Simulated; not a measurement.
Computed with an electronic-structure code on PBE0-D4/def2-TZVP structures; ΔE is electronic, products minus reactants. CBS: MP2 limit from def2 TZ/QZ plus the TZ coupled-cluster correction, frozen cores. Functionals use def2-TZVPP. Each species was taken in one conformer, which may not be the lowest.

Reaction (substitution at a C–C bond): `CCCCSC` + `CC(N)F` → `CNC(C)F` + `CCCSC`

```csv
species,PBE energy (Eh)
`CCCCSC`,-595.57882
`CC(N)F`,-234.25367
`CNC(C)F`,-273.51400
`CCCSC`,-556.30834
```

Task: Work out ΔE.

Result: ΔE = (-273.51400) + (-556.30834) − (-595.57882) − (-234.25367) = 0.01015 Eh = +0.28 eV. CCSD(T)/CBS gives +0.31 eV.

Largest T1 diagnostic among the species: 0.010.

In def2-TZVPP, CCSD(T) changes the Hartree–Fock value by +0.03 eV (the triples alone add −0.00 eV) and MP2 changes it by +0.05 eV.

Wall-clock times of runs on species here: PBE0-D4/def2-TZVP vibrational analysis (2 runs), 1.9 to 4.7 min each. They ran on 2 to 4 threads of Arm Neoverse V2 or Intel Xeon. Shared hosts; development build.
